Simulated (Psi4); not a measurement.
**SiPH5 (SMILES [SiH3]P) at PBE/cc-pVDZ (sweep point 8)**

Aim: the vertical ionisation energy of SiPH5 at PBE/cc-pVDZ (sweep point 8), from 2 runs. 

The calculation is run with Psi4 1.11.

4 further runs of the same task are left out: 4 set aside as unsound or not needed.

### Step 1. The system as given

The species is SiPH5 (7 atoms), meant as a singlet with charge 0. As SMILES, `[SiH3]P`. Geometry: relaxed at GFN2-xTB.

Bond lengths: Si1–P2 2.234 Å, Si1–H3 1.462 Å, Si1–H4 1.462 Å, Si1–H5 1.465 Å, P2–H6 1.383 Å, P2–H7 1.383 Å. Angles: Si1–P2–H6 95.7°, Si1–P2–H7 95.8°, P2–Si1–H3 106.9°, P2–Si1–H4 106.8°, P2–Si1–H5 113.1°, H6–P2–H7 92.2°, H3–Si1–H4 111.1°, H3–Si1–H5 109.5°, H4–Si1–H5 109.5°.

### Step 2. The energy at PBE/cc-pVDZ (sweep point 8)

The input, job.dat:

```
memory 1600 mb

molecule {
  Si    -0.640830    -0.361550    -0.395920
  P      1.061310    -0.009120     1.007680
  H     -1.825500    -0.602940     0.426340
  H     -0.298920    -1.544330    -1.184630
  H     -0.890510     0.768910    -1.293660
  H      0.664680     1.260240     1.387120
  H      1.929760     0.488790     0.053060
  units angstrom
  symmetry c1
}

set puream true
set scf_type pk
set dft_radial_points 250
set dft_spherical_points 1202

energy('pbe/cc-pVDZ')
print_variables()
```

On the command line:

```bash
$ psi4 job.dat job.out -n 1
```

job.out:

```text
[...]
  Running in c1 symmetry.
[...]
  Nuclear repulsion =   91.502975466955917
[...]
  Multiplicity = 1
[...]
  Nalpha       = 17
  Nbeta        = 17
[...]
    Number of basis functions: 61
[...]
   @RKS iter   1:  -633.41945550173182   -1.75000e-01   5.25460e-03 DIIS/ADIIS
[...]
   @RKS iter   8:  -633.50604462906676   -1.40146e-08   5.72164e-07 DIIS
[...]
    Orbital Energies [Eh]
    ---------------------
    Doubly Occupied:
       1A    -76.308272     2A    -65.424520     3A     -6.300667
       4A     -5.061154     5A     -4.518533     6A     -4.517501
       7A     -4.513882     8A     -3.472784     9A     -3.471585
      10A     -3.471530    11A     -0.594894    12A     -0.478579
      13A     -0.358690    14A     -0.326478    15A     -0.310447
      16A     -0.291973    17A     -0.230916
[...]
  @RKS Final Energy:  -633.50604462906676
   => Energetics <=
    Nuclear Repulsion Energy =             91.5029754669559168
    One-Electron Energy =               -1058.3390210560789910
    Two-Electron Energy =                 379.0203048007572875
    DFT Exchange-Correlation Energy =     -45.6903038407010982
    Empirical Dispersion Energy =           0.0000000000000000
    VV10 Nonlocal Energy =                  0.0000000000000000
    Total Energy =                       -633.5060446290667642
[...]
 Multipole Moments:
 ------------------------------------------------------------------------------------
     Multipole            Electronic (a.u.)      Nuclear  (a.u.)        Total (a.u.)
 ------------------------------------------------------------------------------------
 L = 1.  Multiply by 2.5417464519 to convert [e a0] to [Debye]
 Dipole X            :          2.1763529           -2.2444638           -0.0681109
 Dipole Y            :         -0.7088159            0.9415574            0.2327414
 Dipole Z            :          2.4667432           -2.6650463           -0.1983031
 Magnitude           :                                                    0.3132599
[...]
```

It took 51 s on 1 thread of Intel Xeon Platinum 8488C (Sapphire Rapids), shared host; peak memory 1.4 GiB.

### Step 3. The doublet cation at the same level

The input, calc.inp:

```
memory 1.6 GB

molecule m {
  1 2
  Si    -0.640830    -0.361550    -0.395920
  P      1.061310    -0.009120     1.007680
  H     -1.825500    -0.602940     0.426340
  H     -0.298920    -1.544330    -1.184630
  H     -0.890510     0.768910    -1.293660
  H      0.664680     1.260240     1.387120
  H      1.929760     0.488790     0.053060
  symmetry c1
}

set reference uks
set puream true
set scf_type pk
set dft_radial_points 250
set dft_spherical_points 1202
set maxiter 150

E, wfn = energy('pbe/cc-pVDZ', return_wfn=True)
print_variables()
```

On the command line:

```bash
$ psi4 -n 1 calc.inp calc.out
```

calc.out:

```text
[...]
  Running in c1 symmetry.
[...]
  Nuclear repulsion =   91.502975466955917
[...]
  Multiplicity = 2
[...]
  Nalpha       = 17
  Nbeta        = 16
[...]
    Number of basis functions: 61
[...]
   @UKS iter   1:  -633.09681564619871    1.47640e-01   3.89666e-03 ADIIS/DIIS
[...]
   @UKS iter  10:  -633.15269820580170   -1.03008e-08   5.31782e-07 DIIS
[...]
   @S^2 Observed:                7.536306225E-01
[...]
    Orbital Energies [Eh]
    ---------------------
    Alpha Occupied:
       1A    -76.618213     2A    -65.651423     3A     -6.608596
       4A     -5.288701     5A     -4.830527     6A     -4.823649
       7A     -4.822086     8A     -3.703405     9A     -3.698035
      10A     -3.697027    11A     -0.871935    12A     -0.705500
      13A     -0.613861    14A     -0.576139    15A     -0.529354
      16A     -0.519421    17A     -0.513929
    Alpha Virtual:
      18A     -0.245306    19A     -0.243300    20A     -0.204156
      21A     -0.182151    22A     -0.177845    23A     -0.129369
      24A     -0.007049    25A      0.006538    26A      0.018057
[...]
  @UKS Final Energy:  -633.15269820580170
   => Energetics <=
    Nuclear Repulsion Energy =             91.5029754669559168
    One-Electron Energy =               -1049.6061057479291776
    Two-Electron Energy =                 370.3525964258135446
    DFT Exchange-Correlation Energy =     -45.4021643506420318
    Empirical Dispersion Energy =           0.0000000000000000
    VV10 Nonlocal Energy =                  0.0000000000000000
    Total Energy =                       -633.1526982058016984
[...]
 Multipole Moments:
 ------------------------------------------------------------------------------------
     Multipole            Electronic (a.u.)      Nuclear  (a.u.)        Total (a.u.)
 ------------------------------------------------------------------------------------
 L = 1.  Multiply by 2.5417464519 to convert [e a0] to [Debye]
 Dipole X            :          2.6791711           -2.2444638            0.4347073
 Dipole Y            :         -0.5156538            0.9415574            0.4259036
 Dipole Z            :          2.8293148           -2.6650463            0.1642685
 Magnitude           :                                                    0.6303558
[...]
```

Run time: 80 s. Hardware: 1 thread of Intel Xeon Platinum 8488C (Sapphire Rapids), shared host; peak memory 1.4 GiB.

### Step 4. What came out

At PBE/cc-pVDZ (sweep point 8):

| quantity | value |
| --- | --- |
| singlet SiPH5: total energy | -633.50604 Eh |
| singlet SiPH5: dipole moment | 0.80 D |
| singlet SiPH5: HOMO energy | -6.28 eV |
| singlet SiPH5: LUMO energy | -0.09 eV |
| singlet SiPH5: HOMO–LUMO gap | 6.19 eV |
| doublet cation: total energy | -633.15270 Eh |
| doublet cation: HOMO energy (highest over α and β) | -13.97 eV |
| doublet cation: LUMO energy (lowest over α and β) | -12.83 eV |
| doublet cation: ⟨S²⟩ | 0.754 |
| vertical ionisation energy (to the doublet cation) | 9.615 eV |

**Reading.** The vertical ionisation energy comes to 9.62 eV (928 kJ/mol). −ε(HOMO) before ionisation, 6.28 eV, is 3.33 eV below this ionisation energy.
